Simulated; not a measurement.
**Four-centre ligand exchange**

Start structure (SiN₂H₈, singlet), relaxed at PBE0-D4/def2-TZVP:

```tsv
atom	x (Å)	y (Å)	z (Å)
Si1	0.0604	-0.2692	0.6607
H2	0.8415	0.9913	0.6270
H3	0.5515	-1.3041	-0.2816
H4	-1.3763	0.0229	0.3818
N5	0.3348	-0.9299	2.2417
H6	-0.5342	1.7499	-2.0103
N7	-0.1356	0.8191	-2.0252
H8	0.0159	-1.8644	2.4445
H9	0.2072	-0.3393	3.0485
H10	-0.7316	0.2424	-2.6061
H11	0.7665	0.8812	-2.4809
```

The step: SiNH₅ ([NH2][SiH3]) + NH₃ → SiN₂H₆ ([NH2][SiH2][NH2]) + H₂; bonds formed: Si1–N7, H2–H6; bonds broken: Si1–H2, H6–N7. Computed with an electronic-structure code (basis: def2-TZVPP and def2-QZVPP); correlated methods freeze the cores. Extrapolation: Hartree–Fock as exp(−7.88 √X), correlation as X^−2.97. Energies below are by CCSD(T) at an estimated basis limit (MP2 extrapolated from triple and quadruple zeta, plus CCSD(T) − MP2 in triple zeta).

Task: What are the electronic barrier and the energy of the step, from the start structure to the end structure? (To be estimated.)

Result: Computed: Barrier 38.52 kcal/mol; step energy -9.06 kcal/mol (downhill); reverse barrier, their difference, 47.58 kcal/mol. Barrier and step energy count from the start structure, the reverse barrier from the end structure.

The saddle point: One imaginary mode of 1328i cm⁻¹.
```csv
pair,start (Å),saddle (Å),end (Å)
Si1–N7,2.90,1.87,1.71
H2–H6,3.07,1.15,0.75
Si1–H2,1.48,1.88,4.07
H6–N7,1.01,1.21,2.75
```

Zero-point energy (harmonic, PBE0-D4): ZPE is 54.65 kcal/mol at the start and 53.10 kcal/mol at the saddle, so the barrier goes from 38.52 to 36.97 kcal/mol.

T1 diagnostic: at most 0.011.

Labels in which every atom is bracketed show which atoms are joined, not bond orders.

For scale, one of the runs: CCSD(T)/def2-TZVPP, 216 basis functions, launched by `dft run in.yaml --threads 4 --pin off --events-out ev --progress --plain --max-ram 9574MiB`. The run took 44 s on 4 CPU threads of an Arm Neoverse V1 (shared host), with 3.2 GiB of host memory at its peak.
